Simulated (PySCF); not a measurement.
A spin–spin coupling run with PySCF 2.14 (density fitting, non-relativistic, gas phase) on SMILES c1c[nH]nn1, C₂H₃N₃:

```
$ OMP_NUM_THREADS=1 python probes_run.py task.json out

{"job": {"kind": "j", "xc": "B3LYP", "basis": "def2-TZVP"}, "charge": 0, "multiplicity": 1}
C     -1.136854     0.368912     0.015109
C      0.132726     0.841062    -0.232325
N      0.906329    -0.251602    -0.049342
N      0.184452    -1.317894     0.283471
N     -1.050467    -0.949596     0.324291
H     -2.089149     0.893237    -0.011554
H      0.529238     1.813684    -0.509231
H      1.912176    -0.337574    -0.134583
```

Hardware: 1 thread of an Arm Neoverse V1, shared host. The job also computes field gradients.

Problem. How large is the calculation?

Solution. 36 electrons, 173 basis functions and 508 auxiliary functions.

Problem. How long does it take, and how much memory does it need?

Solution. 18 s of wall time, with 14 SCF cycles; peak memory 0.72 GiB. Times on a shared host scatter by some tens of per cent.

Problem. And these other runs on the same molecule and hardware: spin–spin coupling at B3LYP/6-31G*; spin–spin coupling at B3LYP/cc-pVTZ?

Solution. B3LYP/6-31G*: 76 functions, 6.4 s; B3LYP/cc-pVTZ: 192 functions, 19 s.
